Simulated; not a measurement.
# SiH4O (silanol) at BHLYP/cc-pVTZ

Aim: the vertical singlet–triplet gap of SiH4O (silanol) at BHLYP/cc-pVTZ, from 2 runs. 

The results are computed with an electronic-structure code.

47 further runs of the same task are left out: 47 set aside as unsound or not needed.

## 1. Starting point

SiH4O has 6 atoms, charge 0, and is taken as a singlet. As SMILES, `O[SiH3]`. The shape is that of a PBE0-D4/def2-TZVP optimisation.

Bond lengths: O1–Si2 1.648 Å, O1–H3 0.957 Å, Si2–H4 1.489 Å, Si2–H5 1.481 Å, Si2–H6 1.489 Å. Angles: O1–Si2–H4 111.7°, O1–Si2–H5 105.9°, O1–Si2–H6 111.7°, Si2–O1–H3 117.9°, H4–Si2–H5 109.9°, H4–Si2–H6 107.9°, H5–Si2–H6 109.9°.

## 2. The energy at BHLYP/cc-pVTZ

The input, run.yaml:

```yaml
basis:
  gaussian: {orbitals: cc-pVTZ}
crystal:
  periodic: [false, false, false]
  atoms:
    - {symbol: O, position_ang: [0.636700, -1.030300, 0.419000]}
    - {symbol: Si, position_ang: [-0.035700, 0.346500, -0.187000]}
    - {symbol: H, position_ang: [0.069100, -1.629200, 0.904700]}
    - {symbol: H, position_ang: [-1.128300, 0.045700, -1.152800]}
    - {symbol: H, position_ang: [1.060500, 1.064900, -0.875600]}
    - {symbol: H, position_ang: [-0.602300, 1.202400, 0.891700]}
hamiltonian: {xc: {name: BHLYP}}
accuracy: high
output: {orbitals: {seedname: orbitals}}
```

Started as:

```console
dft run run.yaml --threads 1 --pin off --max-ram 3480MiB --events-out events.jsonl --progress --plain --runs-dir runs
```

The log of the run:

```text
Warning: RAYON_NUM_THREADS=1 ignored (pool sized by the plan → 1); use --threads N
Functional definition: BHLYP
  name "BHLYP"
  parameter a = 0.5
  exchange = (1 - a)*b88_x + a*exact_x
  correlation = lyp_c
2072 factors; integrals over basis functions are off by at most 3.5e-9 eV
mean field evaluation 1: about -9987.8044 eV, gradient 4.5e1 eV
mean field evaluation 2: about -9986.0465 eV, gradient 5.5e1 eV
mean field evaluation 4: about -9990.8815 eV, gradient 4.2e-1 eV
mean field evaluation 8: about -9990.8871 eV, gradient 1.1e-2 eV
mean field evaluation 16: about -9990.8871 eV, gradient 1.9e-6 eV
mean field -9990.88714527 eV, -367.1583305220 hartree, gradient 4.8e-8 eV, S^2 0.000000; 0 other end points of the search recorded, 0 dependent functions left out
reference -9990.88717057 eV, -367.1583314519 hartree; 13, 13 occupied and 107, 107 virtual orbitals, 2072 factors
Total energy: -9990.88717057 eV, -367.1583314519 hartree
```

Wall time 7.5 s (1 thread of Arm Neoverse V1, shared host); peak memory 0.33 GiB.

## 3. The triplet

The input, job.yaml:

```yaml
crystal:
  periodic: [false, false, false]
  atoms:
    - symbol: O
      position_ang: [0.636700, -1.030300, 0.419000]
    - symbol: Si
      position_ang: [-0.035700, 0.346500, -0.187000]
    - symbol: H
      position_ang: [0.069100, -1.629200, 0.904700]
    - symbol: H
      position_ang: [-1.128300, 0.045700, -1.152800]
    - symbol: H
      position_ang: [1.060500, 1.064900, -0.875600]
    - symbol: H
      position_ang: [-0.602300, 1.202400, 0.891700]
basis:
  gaussian:
    orbitals: cc-pVTZ
accuracy: high
magnetization:
  spin_polarized: true
  initial_magnetization: 2
hamiltonian:
  xc: {name: BHLYP}
output: {orbitals: {seedname: orbitals}}
```

Started as:

```console
dft run job.yaml --threads 1 --pin off --max-ram 3480MiB --events-out events.jsonl --progress --plain --runs-dir runs
```

The log of the run:

```text
Warning: RAYON_NUM_THREADS=1 ignored (pool sized by the plan → 1); use --threads N
[... 5 set-up lines as earlier in the session ...]
2072 factors; integrals over basis functions are off by at most 3.5e-9 eV
mean field evaluation 1: about -9979.5361 eV, gradient 3.2e1 eV
mean field evaluation 2: about -9972.0514 eV, gradient 5.4e1 eV
mean field evaluation 4: about -9983.3726 eV, gradient 3.2e0 eV
mean field evaluation 8: about -9983.6179 eV, gradient 9.0e-1 eV
mean field evaluation 16: about -9983.6480 eV, gradient 1.3e-2 eV
mean field evaluation 32: about -9983.6480 eV, gradient 5.4e-7 eV
mean field -9983.64796348 eV, -366.8922954984 hartree, gradient 2.1e-8 eV, S^2 2.014250; 4 other end points of the search recorded, 0 dependent functions left out
reference -9983.64798914 eV, -366.8922964411 hartree; 14, 12 occupied and 106, 108 virtual orbitals, 2072 factors
Total energy: -9983.64798914 eV, -366.8922964411 hartree
```

Run time: 23 s. Hardware: 1 thread of Arm Neoverse V1, shared host; peak memory 0.42 GiB.

## 4. Outcome

Level: BHLYP/cc-pVTZ.

```
                                        quantity          value
                           singlet: total energy  -367.15833 Eh
                            singlet: HOMO energy      -10.14 eV
                            singlet: LUMO energy        1.05 eV
                          singlet: HOMO–LUMO gap       11.19 eV
                           triplet: total energy  -366.89230 Eh
     triplet: HOMO energy (highest over α and β)       -2.98 eV
                                   triplet: ⟨S²⟩          2.014
vertical energy of the triplet above the singlet       7.239 eV
```

At this shape the triplet lies 7.24 eV (167 kcal/mol) above the singlet.
